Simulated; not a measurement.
Consider the substitution at a C–C bond: `C=CNCC` + H–F → `C=CNCF` + CH₄.

Isolated molecules relaxed with PBE0-D4/def2-TZVP; ΔE leaves out vibrations. CBS: MP2 limit from def2 TZ/QZ plus the TZ coupled-cluster correction, frozen cores. This one scheme is used for every species. DFT in def2-TZVPP. B3LYP here is the variant with VWN-RPA as its local correlation; programs differ in this. One conformer a species, not always the lowest.

`C=CNCC`:

Z-matrix (Å, degrees):
```
C
C 1 1.521
N 1 1.446 2 114.6
H 1 1.094 2 110.1 3 -122.2
H 1 1.095 2 109.9 3 121.1
H 2 1.093 1 110.9 3 60.8
H 2 1.093 1 111.0 3 -179.2
H 2 1.093 1 110.8 3 -58.9
C 3 1.375 1 119.4 2 73.4
H 3 1.009 1 114.4 2 -67.3
C 9 1.334 3 127.2 1 -151.9
H 9 1.088 3 113.1 1 31.2
H 11 1.080 9 120.2 3 -174.7
H 11 1.085 9 122.0 3 3.6
```

H–F:

```xyz
2

F    -0.071   -0.014    0.454
H     0.071    0.014   -0.454
```

`C=CNCF`:

```xyz
11

C    -0.691   -0.174   -1.474
C    -0.838   -0.658   -0.242
N    -0.129   -0.286    0.888
C     0.876    0.684    0.853
F     2.047    0.249    0.223
H    -1.369   -0.491   -2.253
H     0.092    0.523   -1.741
H    -1.608   -1.395   -0.035
H    -0.067   -0.974    1.619
H     0.531    1.556    0.292
H     1.157    0.965    1.870
```

CH₄:

Cartesian coordinates in Å:
```
C 0.000 0.000 0.000
H 0.031 0.578 0.923
H 0.245 0.647 -0.842
H -0.999 -0.412 -0.137
H 0.724 -0.813 0.056
```

| level | ΔE (eV) |
| --- | --- |
| B3LYP-D4 | -0.03 |
| ωB97X-V | -0.02 |
| B2PLYP | -0.01 |
| r2SCAN | -0.04 |
| PBE0 | 0.03 |
| HF/def2-TZVPP | -0.08 |
| MP2/def2-QZVPP | 0.19 |
| CCSD/CBS(def2) | 0.12 |

Q: What does CCSD(T)/CBS give? (Estimate.)

A: Computed: +0.13 eV. The listed levels differ from it by -0.16, -0.15, -0.14, -0.17, -0.10, -0.21, 0.06, -0.01 eV.

Largest T1 diagnostic among the species: 0.012.

The D4 term adds +0.06 eV with B3LYP and +0.03 eV with PBE0; it sums over pairs of atoms, weighted by their polarisabilities, and B3LYP, whose exchange is more repulsive, gets the larger term. From PBE to PBE0 (25 % exact exchange), in def2-TZVPP and without D4, ΔE moves by +0.05 eV.

CCSD(T)/CBS has its own doubt, a few kJ/mol and more with outer-core shells, so smaller differences from it don't rank the levels.

Wall times of runs on species here (2 to 14 atoms): PBE0-D4/def2-TZVPP single point (4 runs), 0.15 to 2.2 s each on 2 to 4 threads, plus one NVIDIA H100 GPU for one of the runs; B3LYP-D4/def2-TZVPP single point (4 runs), 0.25 to 2.9 s each on 2 to 4 threads, plus one NVIDIA H100 GPU for one of the runs; CCSD(T)/def2-QZVPP single point (2 runs), 0.75 to 4.8 s each on 2 threads; MP2/def2-QZVPP single point (2 runs), 4.8 to 16 s each on 2 to 4 threads, plus one NVIDIA H100 GPU for one of the runs. They ran on AMD EPYC 7R13 or Arm Neoverse V2 (where recorded). Some hosts and some GPUs were shared, so the times are rough. The program was a development build.
